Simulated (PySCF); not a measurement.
Lewis adducts of In(H)3. Gas-phase values, no solvent. One relaxed conformer stands for each flexible species; it need not be the lowest. Strings in code marks are SMILES.

Calculation: PySCF with PBE0-D4/def2-TZVP // PBE0-D4/def2-SVP. All candidates: neutral, multiplicity 1. Delta-SCF ions had no search for a lower state. Excitations are Tamm–Dancoff values on a coarser integration grid. The basis has no diffuse functions, so Rydberg states are missing or too high.

```json
{
 "T1 excitation (TDA)": "5.31 eV",
 "S1 excitation (TDA)": "5.72 eV",
 "vertical ionisation energy (Delta-SCF)": "9.51 eV"
}
```

Problem. Say which member has these values.
(A) [In(H)3(H2O)]
(B) [In(H)3(O(CH3)2)]
(C) `c1ccncc1`
(D) [In(H)3(CH3OH)]

Solution. B, [In(H)3(O(CH3)2)]. The others give [In(H)3(CH3OH)]: 5.21 eV, 5.56 eV, 9.63 eV; [In(H)3(H2O)]: 5.09 eV, 5.40 eV, 9.79 eV; `c1ccncc1`: 4.14 eV, 4.90 eV, 9.48 eV
